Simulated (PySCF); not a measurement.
Electrostatic solvation of a mixed set.

All values: PBE0/pcSseg-1 (PySCF, non-relativistic), each on one gas-phase PBE0-D3(BJ)/def2-SVP geometry that isn't relaxed in the solvent. The solvent is an IEF-PCM continuum (cavity from Bondi-type radii × 1.2). The model holds no explicit solvent molecules, cavitation or dispersion.

Problem. Order them by E(solvent) − E(gas) in acetone (ε = 20.49), most negative first (kcal/mol).
A. `[H]/[N:8]=[CH:7]/[C@@H:6]1[O+:2]([BH3-:1])[CH2:3][CH2:4][CH2:5]1` with C5–C6–C7–N8 21°, B1–O2–C3–C4 162°, O2–C3–C4–C5 -37°, C3–C4–C5–C6 37°, C4–C5–C6–C7 93°
B. `[CH3:1][C:2]([CH3:3])([CH3:4])[CH2:5][PH-:6]` (charge -1) with C2–C5–P6–H 83°
C. `[CH3:1][CH2:2]/[CH:3]=[P:4]/[c:5]1[cH:6][cH:7][s:8][cH:9]1` with C1–C2–C3–P4 -1°, C3–P4–C5–C6 -146°
D. methylisothiocyanate (`CN=C=S`)
E. `c1ccoc1` (furan)

Solution. B (-57.2), A (-8.9), D (-4.4), C (-3.9), E (-3.0).

| SMILES | charge | ΔE (kcal/mol) | polarisation term (kcal/mol) | HOMO shift (eV) | dipole gas (D) | dipole solvent (D) | atoms |
| --- | --- | --- | --- | --- | --- | --- | --- |
| CC(C)(C)C[PH-] | -1 | -57.2 | -61.6 | -4.85 | – | – | 18 |
| [H]/N=C/[C@H]1CCC[O+]1[BH3-] | 0 | -8.9 | -10.0 | -0.22 | 4.04 | 4.63 | 20 |
| CN=C=S | 0 | -4.4 | -5.7 | -0.22 | 4.11 | 5.59 | 7 |
| CC/C=P/c1ccsc1 | 0 | -3.9 | -4.6 | -0.04 | 1.08 | 1.72 | 18 |
| c1ccoc1 | 0 | -3.0 | -3.3 | -0.04 | 0.56 | 0.69 | 9 |

The ion comes first with 57.2 kcal/mol, the neutral species gain 8.9 at most. The polarisation term is half the interaction of the solute with the induced surface charges. No dipole is given for ions, as it depends on the origin.

Cost: 10 timed runs behind this (PBE0/pcSseg-1 NMR shielding; inputs of 7 to 20 atoms) needed 5 to 39 s of wall time each (median 20 s), on one thread of Intel Xeon 6975P-C or Intel Xeon Platinum 8375C (where recorded). Some hosts were shared with other jobs, which can slow a run.
